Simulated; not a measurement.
The input, for the program:

```yaml
crystal:
  periodic: [false, false, false]
  atoms:
    - {symbol: Si, position_ang: [-0.131469, -0.484771, 0.000000]}
    - {symbol: O, position_ang: [0.080687, 0.468628, -1.360578]}
    - {symbol: O, position_ang: [0.080687, 0.468628, 1.360578]}
    - {symbol: H, position_ang: [1.101729, -1.369640, 0.000000]}
basis:
  gaussian: {orbitals: cc-pVTZ}
magnetization: {spin_polarized: false, initial_magnetization: 1}
correlation: {method: bccd_t, electrons: outside_noble_gas}
```

```sh
$ dft run in.yaml --threads 2 --pin off --events-out ev --progress --plain --max-ram 24576MiB --backend cuda --devices 0, --max-vram 18GiB
```

The program prints:

```
644 factors; integrals over basis functions are off by at most 9.5e-4 eV
mean field evaluation 1: about -11941.4108 eV, gradient 5.2e1 eV
mean field evaluation 2: about -11941.4236 eV, gradient 5.2e1 eV
mean field evaluation 4: about -11948.6212 eV, gradient 3.8e0 eV
mean field evaluation 8: about -11948.8335 eV, gradient 3.4e-1 eV
mean field evaluation 16: about -11948.8397 eV, gradient 1.0e-2 eV
mean field evaluation 32: about -11951.1779 eV, gradient 2.5e-6 eV
mean field evaluation 64: about -11951.1779 eV, gradient 1.9e-1 eV
mean field evaluation 96: about -11949.9296 eV, gradient 2.4e0 eV
mean field evaluation 128: about -11949.9534 eV, gradient 3.1e-1 eV
mean field evaluation 160: about -11951.0945 eV, gradient 4.1e-1 eV
...
cycle 290  -15.75342344 eV  change   -5.1e-3 eV  update   8.5e-4
cycle 291  -15.74983905 eV  change    3.6e-3 eV  update   6.9e-4
cycle 292  -15.74189087 eV  change    7.9e-3 eV  update   7.4e-4
cycle 293  -15.74691669 eV  change   -5.0e-3 eV  update   1.1e-3
cycle 294  -15.75454662 eV  change   -7.6e-3 eV  update   9.1e-4
cycle 295  -15.75466692 eV  change   -1.2e-4 eV  update   6.6e-4
cycle 296  -15.75112491 eV  change    3.5e-3 eV  update   6.4e-4
cycle 297  -15.75945398 eV  change   -8.3e-3 eV  update   8.0e-4
cycle 298  -15.76216443 eV  change   -2.7e-3 eV  update   5.8e-4
cycle 299  -15.76328525 eV  change   -1.1e-3 eV  update   5.4e-4
Error: not converged in 300 cycles: update norm 5.372e-4, energy change 9.424e-4 eV, smallest ratio of the change in the update to the step in singles and doubles: 1.1e-3
```

The run gave no result to rely on (not converged).

Ran on 2 threads of AMD EPYC 7R13 with a shared H100 80 GB, shared host: 28 s wall, 0.85 GiB peak host memory.
